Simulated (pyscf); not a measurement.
Optimised with ωB97X-D3(BJ)/def2-SVP in PySCF.

### Question
For HC≡C–CH₃ (SMILES C#CC) + Br• (SMILES [Br]) → •HC=C(CH₃)–Br (SMILES [CH]=C(C)Br), an addition (doublet surface; none broken, Br–C formed), PBE/def2-TZVP gives ΔE‡ = -11.3 kcal/mol and ΔE = -14.6 kcal/mol (zero: the separated reactants). In which direction and how far do B3LYP-D3(BJ)/def2-TZVP, PBE0-D3(BJ)/def2-TZVP, ωB97M-D3(BJ)/def2-TZVP move these?

### Answer
B3LYP-D3(BJ): ΔE‡ = -7.6 kcal/mol, ΔE = -9.9 kcal/mol; PBE0-D3(BJ): ΔE‡ = -9.1 kcal/mol, ΔE = -15.1 kcal/mol; ωB97M-D3(BJ): ΔE‡ = -2.3 kcal/mol, ΔE = -5.9 kcal/mol. PBE's barrier lies under all of them, by 2.2 to 9.0 kcal/mol. Its reaction energy lies among theirs. On the reactant side the descent ends in what is likely a three-electron adduct, which functionals tend to overbind, 8.5 kcal/mol under the separated species and 3.1 kcal/mol under the saddle at ωB97X-D3(BJ)/def2-TZVP. At B3LYP-D3(BJ), PBE0-D3(BJ), ωB97M-D3(BJ) the saddle lies under the separated reactants, which points to a path from their complex (located at ωB97X-D3(BJ) alone). At PBE this geometry lies under the separated reactants too. All these values are single points on another level's saddle; the levels' own saddles were not sought. At ωB97X-D3(BJ)/def2-TZVP the barrier from the zero used here is -5.4 kcal/mol. The same reactants have a lower exit, to H₃C–C•=CH–Br (no saddle found, reaction energy -9.4 kcal/mol at ωB97M-D3(BJ)/def2-TZVP, against -5.9 kcal/mol here). •HC=C(CH₃)–Br lies 22.5 kcal/mol over its isomer •H₂C–CH=CH–Br (electronic energy, ωB97M-D3(BJ)/def2-TZVP). One saddle was located; it need not be the lowest between these sides. Left out: the spin-orbit lowering of Br, which is large for Br, Se, Te and I. Elements up to Kr have no core potential and no relativistic terms here.
